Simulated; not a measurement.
Input file for the program: R-RI-MP2/aug-cc-pVTZ on NH3 (SMILES N) with ghost functions, monomers drawn apart or pushed together. Files ending in .json are basis or fitting sets from the Basis Set Exchange.

Input:
```yaml
crystal:
  periodic: [false, false, false]
  atoms:
    - {symbol: N, position_ang: [0.12295515, -0.08712477, -0.16612172]}
    - {symbol: H, position_ang: [0.32890160, 0.70779345, -0.76037602]}
    - {symbol: H, position_ang: [0.72356996, -0.84903293, -0.45978954]}
    - {symbol: H, position_ang: [-0.83349680, -0.36547020, -0.35436487]}
basis:
  gaussian:
    orbitals: aug-cc-pVTZ
    fitting: {mean_field: def2-universal-JKFIT, correlation: aug-cc-pVTZ-RIFIT.json}
    ghost_atoms:
      - {symbol: C, position_ang: [-0.42580314, -0.31956906, 3.89027031]}
      - {symbol: C, position_ang: [0.36840231, 0.41381814, 3.12284014]}
      - {symbol: H, position_ang: [-1.11667355, -1.03890517, 3.46561579]}
      - {symbol: H, position_ang: [-0.42150810, -0.23501454, 4.97082370]}
      - {symbol: H, position_ang: [1.05668330, 1.13094574, 3.55674166]}
      - {symbol: H, position_ang: [0.36150423, 0.32554521, 2.04155115]}
magnetization: {spin_polarized: false}
correlation: {method: mp2, electrons: outside_noble_gas}
scf: {lower_state_search: off}
```

The log:

```
WARN dft: RAYON_NUM_THREADS=1 ignored (pool sized by the plan → 1); use --threads N
Functional definition: HF
these checks for a lower state are left out or cut short: stability, starts, cluster_reference, orbital_swaps, neighbouring_geometries, increment
integrals: 0.26 GiB planned
353 factors; integrals over basis functions are off by at most 9.6e-1 eV
mean field: 0.44 GiB planned
mean field evaluation 1: about -1527.8290 eV, gradient 3.2e1 eV
mean field evaluation 2: about -1529.2384 eV, gradient 1.8e1 eV
mean field evaluation 4: about -1529.8313 eV, gradient 2.7e-1 eV
mean field evaluation 8: about -1529.8318 eV, gradient 5.5e-7 eV
mean field -1529.83176245 eV, -56.2202803127 hartree, gradient 5.5e-7 eV, S^2 0.000000; 0 other end points of the search recorded, 0 dependent functions left out
1 core orbitals not correlated
640 factors; their error is unknown
reference -1529.83176245 eV, -56.2202803127 hartree; 4, 4 occupied and 294, 294 virtual orbitals, 640 factors
second order -6.54457155 eV of doubles, -0.00000000 eV of singles
Total energy: -1536.37633399 eV, -56.4607888809 hartree
Checks for a lower state left out: stability, starts, cluster_reference, orbital_swaps, neighbouring_geometries, increment
```

The calculation finished and met its thresholds.

Cost: around 1.2 core-seconds (rough).
